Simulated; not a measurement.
Born–Oppenheimer molecular dynamics of CH2BN (5 atoms, charge 0, multiplicity 1). It starts from a relaxed structure.

Method: RKS PBE0/def2-SVP.

```
ensemble                      : NVE (velocity Verlet)
time step                     : 2 fs
steps asked                   : 40
starting velocities drawn for : 300 K
seed                          : 349314
```

Frames 2 fs apart, positions in Å.

Velocities at 0 fs (Å/ps):

```
B -2.50 -1.07 -0.38
C -5.20 2.57 0.15
N 6.62 -2.65 -0.34
H 5.35 -7.26 -7.30
H -8.66 24.96 14.30
```

```xyz
5
Properties=species:S:1:pos:R:3 time_fs=0 energy_less_start_eV=0.000 T=300
B -0.745 1.228 -0.318
C -0.530 -0.368 -0.148
N 0.462 0.381 0.124
H -0.608 -1.461 -0.102
H 1.421 0.220 0.443
5
Properties=species:S:1:pos:R:3 time_fs=2 energy_less_start_eV=0.041 T=224
B -0.750 1.225 -0.319
C -0.541 -0.363 -0.147
N 0.475 0.376 0.124
H -0.597 -1.475 -0.117
H 1.404 0.270 0.472
5
Properties=species:S:1:pos:R:3 time_fs=4 energy_less_start_eV=0.065 T=144
B -0.754 1.223 -0.319
C -0.548 -0.359 -0.147
N 0.483 0.371 0.122
H -0.590 -1.468 -0.130
H 1.428 0.307 0.512
5
Properties=species:S:1:pos:R:3 time_fs=6 energy_less_start_eV=0.111 T=44
B -0.757 1.221 -0.319
C -0.550 -0.356 -0.146
N 0.486 0.367 0.120
H -0.590 -1.446 -0.138
H 1.449 0.329 0.542
5
Properties=species:S:1:pos:R:3 time_fs=8 energy_less_start_eV=0.101 T=60
B -0.759 1.219 -0.319
C -0.547 -0.352 -0.145
N 0.486 0.364 0.119
H -0.601 -1.434 -0.139
H 1.429 0.335 0.545
5
Properties=species:S:1:pos:R:3 time_fs=10 energy_less_start_eV=0.085 T=104
B -0.760 1.217 -0.319
C -0.539 -0.348 -0.145
N 0.484 0.363 0.119
H -0.623 -1.444 -0.134
H 1.393 0.322 0.529
5
Properties=species:S:1:pos:R:3 time_fs=12 energy_less_start_eV=0.055 T=170
B -0.759 1.216 -0.318
C -0.529 -0.346 -0.145
N 0.477 0.365 0.118
H -0.650 -1.453 -0.122
H 1.398 0.290 0.521
5
Properties=species:S:1:pos:R:3 time_fs=14 energy_less_start_eV=0.045 T=202
B -0.757 1.215 -0.317
C -0.521 -0.348 -0.147
N 0.468 0.371 0.118
H -0.676 -1.442 -0.105
H 1.428 0.244 0.515
5
Properties=species:S:1:pos:R:3 time_fs=16 energy_less_start_eV=0.044 T=205
B -0.756 1.215 -0.317
C -0.516 -0.355 -0.150
N 0.464 0.379 0.121
H -0.697 -1.421 -0.087
H 1.428 0.196 0.490
5
Properties=species:S:1:pos:R:3 time_fs=18 energy_less_start_eV=0.048 T=186
B -0.754 1.216 -0.316
C -0.515 -0.363 -0.153
N 0.465 0.388 0.125
H -0.712 -1.420 -0.068
H 1.397 0.156 0.451
5
Properties=species:S:1:pos:R:3 time_fs=20 energy_less_start_eV=0.082 T=113
B -0.752 1.218 -0.317
C -0.517 -0.369 -0.157
N 0.466 0.395 0.129
H -0.718 -1.445 -0.051
H 1.384 0.124 0.420
5
Properties=species:S:1:pos:R:3 time_fs=22 energy_less_start_eV=0.098 T=69
B -0.751 1.220 -0.317
C -0.521 -0.372 -0.159
N 0.466 0.400 0.132
H -0.706 -1.467 -0.041
H 1.414 0.097 0.409
```

Of the whole run (80 fs, mean temperature of the second half 152 K): The conserved energy stayed within 2.5 meV per atom of its start (net change 2 meV per atom), so the integration is sound. Over the second half the temperature averaged 0.51 of the 300 K drawn at the start: a run that starts near a minimum puts about half its kinetic energy into the potential. A step of 2 fs is long for free X–H stretches (periods near 10 fs) and can bias their spread and the temperature. A run of 0.08 ps of so small a system gives no equilibrium averages.

The run took 35 s on 1 thread of Arm Neoverse V2 (shared host), peak memory 0.091 GiB.
